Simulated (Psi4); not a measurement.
# SiH2OF (SMILES O[SiH]F) at UB3LYP/def2-TZVP

Aim: the vertical ionisation energy of SiH2OF at UB3LYP/def2-TZVP, from 2 runs. 

The results are computed with Psi4 1.11.

1 further run of the same task is left out (it didn't finish).

### Step 1. The structure to begin with

The species is SiH2OF (5 atoms), meant as a doublet with charge 0. SMILES: `O[SiH]F`. The shape is that of a PBE0-D4/def2-TZVP optimisation. This is one conformer, not always the lowest.

Bond lengths: O1–Si2 1.636 Å, Si2–F3 1.603 Å, O1–H4 0.959 Å, Si2–H5 1.490 Å. Angles: O1–Si2–F3 110.5°, O1–Si2–H5 105.3°, F3–Si2–H5 107.6°, Si2–O1–H4 119.2°.

### Step 2. A single-point energy at UB3LYP/def2-TZVP

fh2osi.xyz

```xyz
5
FH2OSi
O     -0.615200    -0.884600    -0.276300
Si     0.283900     0.245700     0.493100
F      0.207000     1.646500    -0.283100
H     -1.564500    -0.765100    -0.338000
H      1.688800    -0.242600     0.404400
```

calc.py

```python
import psi4

psi4.set_memory(1600000000)
psi4.set_num_threads(1)
psi4.core.set_output_file('output.dat', False)

with open('fh2osi.xyz') as f:
    atoms = ''.join(f.readlines()[2:])
mol = psi4.geometry('0 2\n' + atoms + 'symmetry c1')

options = {'reference': 'uks', 'puream': True, 'e_convergence': 1e-09, 'd_convergence': 1e-08, 'scf_type': 'pk', 'dft_radial_points': 99, 'dft_spherical_points': 590, 'maxiter': 200}
psi4.set_options(options)

e, wfn = psi4.energy('b3lyp/def2-TZVP', molecule=mol, return_wfn=True)
print(f'b3lyp/def2-TZVP energy: {e:.10f} Eh')
```

Run with:

```console
$ python calc.py
```

output.dat, cut to the lines that bear on the results:

```text
[...]
  Running in c1 symmetry.
[...]
  Nuclear repulsion =  110.136766909271230
[...]
  Multiplicity = 2
[...]
  Nalpha       = 17
  Nbeta        = 16
[...]
    Number of basis functions: 111
[...]
   @UKS iter   1:  -465.69651503248394   -3.00199e-01   7.66120e-03 ADIIS/DIIS
[...]
   @UKS iter  12:  -465.93131563762114   -4.20641e-12   5.64230e-09 DIIS
[...]
   @S^2 Observed:                7.518283179E-01
[...]
    Orbital Energies [Eh]
    ---------------------
    Alpha Occupied:
       1A    -66.167209     2A    -24.679197     3A    -19.155302
       4A     -5.322480     5A     -3.682937     6A     -3.680989
       7A     -3.678676     8A     -1.194778     9A     -1.033525
      10A     -0.591633    11A     -0.519819    12A     -0.460549
      13A     -0.452891    14A     -0.417561    15A     -0.393669
      16A     -0.367422    17A     -0.222019
    Alpha Virtual:
      18A      0.000347    19A      0.019366    20A      0.068864
      21A      0.088574    22A      0.149147    23A      0.185510
      24A      0.206758    25A      0.226599    26A      0.245813
[...]
  @UKS Final Energy:  -465.93131563762114
   => Energetics <=
    Nuclear Repulsion Energy =            110.1367669092712305
    One-Electron Energy =                -864.8599638345581297
    Two-Electron Energy =                 321.7448759187864766
    DFT Exchange-Correlation Energy =     -32.9529946311207667
    Empirical Dispersion Energy =           0.0000000000000000
    VV10 Nonlocal Energy =                  0.0000000000000000
    Total Energy =                       -465.9313156376211396
[...]
 Multipole Moments:
 ------------------------------------------------------------------------------------
     Multipole            Electronic (a.u.)      Nuclear  (a.u.)        Total (a.u.)
 ------------------------------------------------------------------------------------
 L = 1.  Multiply by 2.5417464519 to convert [e a0] to [Debye]
 Dipole X            :         -0.3719691           -0.1073695           -0.4793386
 Dipole Y            :          2.6192709           -2.8357947           -0.2165238
 Dipole Z            :         -0.0324069            0.2788047            0.2463978
 Magnitude           :                                                    0.5808270
[...]
```

Standard output:

```text
b3lyp/def2-TZVP energy: -465.9313156376 Eh
```

Wall time 23 s (1 thread of Intel Xeon Platinum 8488C (Sapphire Rapids), shared host); peak memory 0.62 GiB.

### Step 3. The singlet cation: energy and gradient at B3LYP/def2-TZVP

calc.inp

```
memory 1600 mb

molecule m {
  1 1
  O     -0.615200    -0.884600    -0.276300
  Si     0.283900     0.245700     0.493100
  F      0.207000     1.646500    -0.283100
  H     -1.564500    -0.765100    -0.338000
  H      1.688800    -0.242600     0.404400
  symmetry c1
  no_reorient
  no_com
}

set globals {
  puream               true
  e_convergence        1e-09
  d_convergence        1e-08
  scf_type             pk
  dft_radial_points    99
  dft_spherical_points 590
}

e, wfn = gradient("b3lyp/def2-TZVP", return_wfn=True)
oeprop(wfn, "QUADRUPOLE", "LOWDIN_CHARGES", "MULLIKEN_CHARGES")
```

Run with:

```console
$ psi4 calc.inp calc.out -n 1
```

calc.out, cut to the lines that bear on the results:

```text
[...]
  Running in c1 symmetry.
[...]
  Nuclear repulsion =  110.136766909271230
[...]
  Multiplicity = 1
[...]
  Nalpha       = 16
  Nbeta        = 16
[...]
    Number of basis functions: 111
[...]
   @RKS iter   1:  -465.37748153034266    1.88350e-02   7.29924e-03 DIIS/ADIIS
[...]
   @RKS iter  12:  -465.60505480415486   -7.16227e-12   5.24299e-09 DIIS
[...]
  @RKS Final Energy:  -465.60505480415486
   => Energetics <=
    Nuclear Repulsion Energy =            110.1367669092712305
    One-Electron Energy =                -855.5304623763134941
    Two-Electron Energy =                 312.4573926110259663
    DFT Exchange-Correlation Energy =     -32.6687519481386346
    Empirical Dispersion Energy =           0.0000000000000000
    VV10 Nonlocal Energy =                  0.0000000000000000
    Total Energy =                       -465.6050548041548609
[...]
  -Total Gradient:
     Atom            X                  Y                   Z
    ------   -----------------  -----------------  -----------------
       1       -0.016351300982    -0.027719654685    -0.045903205122
       2       -0.008420784342     0.004932808251     0.096284064790
       3        0.006094483712     0.021611946296    -0.037272021772
       4        0.016293210247     0.004784163599     0.009746221827
       5        0.002347806402    -0.003537384492    -0.022821324134
[...]
 Multipole Moments:
 ------------------------------------------------------------------------------------
     Multipole            Electronic (a.u.)      Nuclear  (a.u.)        Total (a.u.)
 ------------------------------------------------------------------------------------
 L = 1.  Multiply by 2.5417464519 to convert [e a0] to [Debye]
 Dipole X            :         -2.0975700            1.9658821           -0.1316879
 Dipole Y            :        -19.0966068           19.2256957            0.1290888
 Dipole Z            :         -2.7839551            4.1791293            1.3951742
 Magnitude           :                                                    1.4073083
 L = 2.  Multiply by 1.3450342976 to convert [e a0^2] to [Debye ang]
 Quadrupole XX       :        -45.1226512           35.1446486           -9.9780026
 Quadrupole XY       :        -31.9947271           32.7999882            0.8052611
[...]
```

Wall time 23 s (1 thread of Intel Xeon Platinum 8488C (Sapphire Rapids), shared host); peak memory 0.62 GiB.

### Step 4. Summary of results

At UB3LYP/def2-TZVP:

| quantity | value |
| --- | --- |
| doublet SiH2OF: total energy | -465.93132 Eh |
| doublet SiH2OF: dipole moment | 1.48 D |
| doublet SiH2OF: HOMO energy (highest over α and β) | -6.04 eV |
| doublet SiH2OF: LUMO energy (lowest over α and β) | -2.72 eV |
| doublet SiH2OF: ⟨S²⟩ | 0.752 |
| singlet cation: total energy | -465.60505 Eh |
| singlet cation: HOMO energy | -16.92 eV |
| singlet cation: LUMO energy | -11.56 eV |
| singlet cation: HOMO–LUMO gap | 5.37 eV |
| singlet cation: largest force on an atom | 4.976 eV/Å |
| vertical ionisation energy (to the singlet cation) | 8.878 eV |

What this shows: The vertical ionisation energy comes to 8.88 eV (857 kJ/mol). Only the singlet of the ionised species was computed; a triplet could lie lower. Mulliken charges (singlet cation) run from -0.32 on O1 to +0.93 on Si2.
